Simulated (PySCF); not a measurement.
# One shape, several levels: triplet [PHF3]+

Aim: a comparison of 6 runs (U-wB97X-V/STO-3G, UB2PLYP/STO-3G, UB3LYP/STO-3G, UPBE0/STO-3G, ROCCSD(T)/STO-3G, UCCSD(T)/STO-3G) of triplet [PHF3]+. The job is set up through a Python script.

Program for the calculation: PySCF 2.14.0.

5 further runs of the same task are left out: 2 that didn't finish, 3 set aside as unsound or not needed.

**1. The system as given**

The species is [PHF3]+ (5 atoms), meant as a triplet with charge +1. SMILES of the parent species: `F[PH+](F)F`. The shape is that of a GFN2-xTB optimisation. That shape belongs to the parent species and isn't relaxed for this state.

Bond lengths: F1–P2 1.523 Å, P2–F3 1.524 Å, P2–F4 1.524 Å, P2–H5 1.373 Å. Angles: F1–P2–F3 103.7°, F1–P2–F4 103.7°, F3–P2–F4 103.7°, F1–P2–H5 114.8°, F3–P2–H5 114.7°, F4–P2–H5 114.8°.

**2. The energy at U-wB97X-V/STO-3G (run 1)**

Contents of calc.py:

```python
from pyscf import gto, dft

system = gto.M(
    atom=[
    ('F', (-0.656630, -0.057650, 1.326690)),
    ('P', (0.069480, 0.083300, -0.005190)),
    ('F', (0.694150, -1.289710, -0.222090)),
    ('F', (-1.059590, 0.131070, -1.027050)),
    ('H', (0.952580, 1.133000, -0.072370)),
],
    charge=1,
    max_memory=1860,
    spin=2,
    basis='sto-3g',
    verbose=4,
)

calc0 = dft.UKS(system)
calc0.xc = 'wb97x-v'
calc0.nlcgrids.level = 1
calc0.grids.level = 5
calc0.conv_tol = 1e-10
calc0.kernel()
if not calc0.converged:
    calc0 = calc0.newton().run(calc0.mo_coeff, calc0.mo_occ)

energy = calc0.e_tot
print('E = %.10f Eh' % energy)
```

On the command line:

```bash
$ OMP_NUM_THREADS=1 python calc.py
```

The program printed:

```text
PySCF version 2.14.0

[INPUT] num. atoms = 5
[INPUT] num. electrons = 42
[INPUT] charge = 1
[INPUT] spin (= nelec alpha-beta = 2S) = 2
[INPUT] symmetry False subgroup None
[INPUT] Mole.unit = angstrom
[INPUT] Symbol           X                Y                Z      unit          X                Y                Z       unit  Magmom
[INPUT]  1 F     -0.656630000000  -0.057650000000   1.326690000000 AA   -1.240850865173  -0.108942711081   2.507080752199 Bohr   0.0
[INPUT]  2 P      0.069480000000   0.083300000000  -0.005190000000 AA    0.131298171135   0.157414186176  -0.009807678586 Bohr   0.0
[INPUT]  3 F      0.694150000000  -1.289710000000  -0.222090000000 AA    1.311753389367  -2.437198680113  -0.419689275005 Bohr   0.0
[INPUT]  4 F     -1.059590000000   0.131070000000  -1.027050000000 AA   -2.002334904328   0.247686403147  -1.940843216235 Bohr   0.0
[INPUT]  5 H      0.952580000000   1.133000000000  -0.072370000000 AA    1.800115311738   2.141059699132  -0.136759479635 Bohr   0.0

[... 52 lines left out ...]
[... the frontier-level lines of each cycle are left out ...]
[... 11 lines left out ...]
[... 11 lines left out ...]
[... 11 lines left out ...]
[... 11 lines left out ...]
[... 11 lines left out ...]
[... 11 lines left out ...]
[... 5 lines left out ...]

cycle= 14 E= -632.478069119932  delta_E= 4.59e-07  |g|= 2.08e-05  |ddm|= 0.0205


cycle= 15 E= -632.478069055653  delta_E= 6.43e-08  |g|= 1.75e-05  |ddm|= 0.00691


cycle= 16 E= -632.478069038639  delta_E= 1.7e-08  |g|= 7.42e-06  |ddm|= 0.00626


cycle= 17 E= -632.478069038681  delta_E= -4.23e-11  |g|= 3.87e-06  |ddm|= 0.00058


Extra cycle  E= -632.478069038764  delta_E= -8.32e-11  |g|= 3.55e-06  |ddm|= 2.64e-05
converged SCF energy = -632.478069038764  <S^2> = 2.0142778  2S+1 = 3.0095035
E = -632.4780690388 Eh
```

It took 38 s on 1 thread of Arm Neoverse V2, shared host; peak memory 0.25 GiB.

**3. The energy at UB2PLYP/STO-3G (run 2)**

Contents of calc.py:

```python
from pyscf import gto, dft, mp

molecule = gto.M(
    atom=[
    ('F', (-0.656630, -0.057650, 1.326690)),
    ('P', (0.069480, 0.083300, -0.005190)),
    ('F', (0.694150, -1.289710, -0.222090)),
    ('F', (-1.059590, 0.131070, -1.027050)),
    ('H', (0.952580, 1.133000, -0.072370)),
],
    basis='sto-3g',
    charge=1,
    verbose=3,
    spin=2,
    max_memory=1860,
)

ks = dft.UKS(molecule)
ks.xc = '0.53*HF + 0.47*B88, 0.73*LYP'
ks.grids.level = 5
ks.conv_tol = 1e-10
ks.kernel()
if not ks.converged:
    ks = ks.newton().run(ks.mo_coeff, ks.mo_occ)

pt = mp.MP2(ks, frozen=8).run()
e_tot = ks.e_tot + 0.27 * pt.e_corr
print('PT2 part  %.8f' % (0.27 * pt.e_corr))
print(f'total energy: {e_tot:.8f} hartree')
```

On the command line:

```bash
$ OMP_NUM_THREADS=1 python calc.py
```

The program printed:

```text
WARN: HOMO 0.0986192939244104 >= LUMO -0.500860176208316

WARN: HOMO -0.314437585581976 >= LUMO -0.427732882913086

WARN: HOMO -0.262416194361808 >= LUMO -0.45203739418131

WARN: HOMO -0.266627801533504 >= LUMO -0.435271122049686

WARN: HOMO -0.266139395869249 >= LUMO -0.434125867288089

WARN: HOMO -0.266311793184739 >= LUMO -0.433983428001273

WARN: HOMO -0.266547753722248 >= LUMO -0.433852837471139

WARN: HOMO -0.266616010398333 >= LUMO -0.433824120176105

WARN: HOMO -0.266616413662493 >= LUMO -0.433833785900508

WARN: HOMO -0.266613560229609 >= LUMO -0.433832433137657

WARN: HOMO -0.26661606307078 >= LUMO -0.433832111583933

WARN: HOMO -0.2666173624582 >= LUMO -0.433832040069959

WARN: HOMO -0.26661720579649 >= LUMO -0.433835221029517

WARN: HOMO -0.266619504053136 >= LUMO -0.433836315825297

WARN: HOMO -0.266620458006199 >= LUMO -0.433836559490201

WARN: HOMO -0.266620568344853 >= LUMO -0.433836679578036

WARN: HOMO -0.266620479758749 >= LUMO -0.433836548488985

WARN: HOMO -0.266620408418701 >= LUMO -0.433836561615767

WARN: HOMO -0.266620432311323 >= LUMO -0.433836553756856

converged SCF energy = -632.066589568253  <S^2> = 2.0274551  2S+1 = 3.0182479
E(UMP2) = -632.289524793614  E_corr = -0.222935225360319
E(SCS-UMP2) = -632.282580364057  E_corr = -0.215990795803376
PT2 part  -0.06019251
total energy: -632.12678208 hartree
```

Wall time 9.6 s (1 thread of Arm Neoverse V2, shared host); peak memory 0.24 GiB.

Runs 3 to 4 aren't shown in full; the table further down has their settings and results.

**4. A single-point energy at ROCCSD(T)/STO-3G (run 5)**

Contents of run.py:

```python
from pyscf import gto, scf, cc

system = gto.M(
    atom='''
F     -1.240851    -0.108943     2.507081
P      0.131298     0.157414    -0.009808
F      1.311753    -2.437199    -0.419689
F     -2.002335     0.247686    -1.940843
H      1.800115     2.141060    -0.136759
''',
    verbose=3,
    basis='sto-3g',
    spin=2,
    charge=1,
    max_memory=1860,
    unit='bohr',
)

mf = scf.ROHF(system)
mf.conv_tol = 1e-10
mf.kernel()
if not mf.converged:
    mf = mf.newton().run(mf.mo_coeff, mf.mo_occ)

mycc = cc.CCSD(mf, frozen=8)
mycc.kernel()
e_t = mycc.ccsd_t()
etot = mycc.e_tot + e_t
print(f'total energy: {etot:.8f} hartree')
```

On the command line:

```bash
$ OMP_NUM_THREADS=1 python run.py
```

The program printed:

```text
converged SCF energy = -630.888049060143

WARN: RCCSD method does not support ROHF method. ROHF object is converted to UHF object and UCCSD method is called.

E(UCCSD) = -631.0663714292858  E_corr = -0.1783223691431206
UCCSD(T) correction = -0.0262343723463564
total energy: -631.09260580 hartree
```

Run time: 1.1 s. Hardware: 1 thread of Arm Neoverse V2, shared host; peak memory 0.12 GiB.

**5. The energy at UCCSD(T)/STO-3G (run 6)**

Contents of input.py:

```python
from pyscf import gto, cc

system = gto.M(
    atom='''
F     -1.240851    -0.108943     2.507081
P      0.131298     0.157414    -0.009808
F      1.311753    -2.437199    -0.419689
F     -2.002335     0.247686    -1.940843
H      1.800115     2.141060    -0.136759
''',
    max_memory=1860,
    unit='bohr',
    charge=1,
    spin=2,
    verbose=3,
    basis='sto-3g',
)

calc0 = system.UHF()
calc0.conv_tol = 1e-10
calc0.kernel()
if not calc0.converged:
    calc0 = calc0.newton().run(calc0.mo_coeff, calc0.mo_occ)

mycc = cc.CCSD(calc0, frozen=8)
mycc.kernel()
e_t = mycc.ccsd_t()
energy = mycc.e_tot + e_t
print('E = %.10f Eh' % energy)
```

On the command line:

```bash
$ OMP_NUM_THREADS=1 python input.py
```

The program printed:

```text
WARN: HOMO 0.171619285606689 >= LUMO -0.555416776100692

WARN: HOMO -0.363619014143552 >= LUMO -0.412260927138361

WARN: HOMO -0.330459028881842 >= LUMO -0.388920786692582

WARN: HOMO -0.345773919937926 >= LUMO -0.358802399443474

WARN: HOMO -0.345796213328715 >= LUMO -0.356739720107647

WARN: HOMO -0.351434887888862 >= LUMO -0.354659610229578

WARN: HOMO -0.355013147481515 >= LUMO -0.35549519756184

WARN: HOMO -0.356714150052363 >= LUMO -0.356009787599408

WARN: HOMO -0.356786743139876 >= LUMO -0.35602930298826

WARN: HOMO -0.356787124181746 >= LUMO -0.356011151588515

WARN: HOMO -0.356814468288339 >= LUMO -0.356005060920451

WARN: HOMO -0.35681295462487 >= LUMO -0.356005665610536

WARN: HOMO -0.356807903607671 >= LUMO -0.356004813255816

WARN: HOMO -0.356806347690583 >= LUMO -0.355991938444334

WARN: HOMO -0.356813288071718 >= LUMO -0.355999511625792

WARN: HOMO -0.356813372513419 >= LUMO -0.355997422666781

WARN: HOMO -0.356813382311809 >= LUMO -0.355996797212213

WARN: HOMO -0.356813128466124 >= LUMO -0.355996778715348

converged SCF energy = -630.898768888517  <S^2> = 2.0528506  2S+1 = 3.0350292
E(UCCSD) = -631.0656989302496  E_corr = -0.1669300417324887
UCCSD(T) correction = -0.024253530395518
E = -631.0899524606 Eh
```

Wall time 1.1 s (1 thread of Arm Neoverse V2, shared host); peak memory 0.12 GiB.

**6. All runs side by side**

```csv
run,level,nlc grid,frozen core orbitals,energy (Eh),HOMO energy (eV),⟨S²⟩,wall time
1,U-wB97X-V/STO-3G,1,–,-632.478069,-8.22,2.014,38 s
2,UB2PLYP/STO-3G,–,8,-632.126782,-7.26,2.027,9.6 s
3,UB3LYP/STO-3G,–,–,-632.589213,-5.91,2.009,8.1 s
4,UPBE0/STO-3G,–,–,-632.248249,-6.10,2.012,8.4 s
5,ROCCSD(T)/STO-3G,–,8,-631.092606,–,2.000,1.1 s
6,UCCSD(T)/STO-3G,–,8,-631.089952,-9.71,2.053,1.1 s
```

**7. Results**

| quantity | value |
| --- | --- |
| run 6: total energy | -631.08995 Eh |
| run 6: HOMO energy (Hartree–Fock orbitals) (highest over α and β) | -9.71 eV |
| run 6: LUMO energy (Hartree–Fock orbitals) (lowest over α and β) | -9.69 eV |
| run 6: correlation energy (8 core orbitals frozen) | -191.2 mEh |
| run 6: (T) correction | -24.25 mEh |
| run 6: ⟨S²⟩ of the reference determinant | 2.053 |
| run 6: T1 diagnostic | 0.045 |

Totals of different functionals can't be ranked against each other. In run 5 the T1 diagnostic is large, so a single reference may not serve. In runs 1, 2, 3, 4, 5, 6 the basis is minimal, so the values are rough. All runs together took 67 s, the longest 38 s.
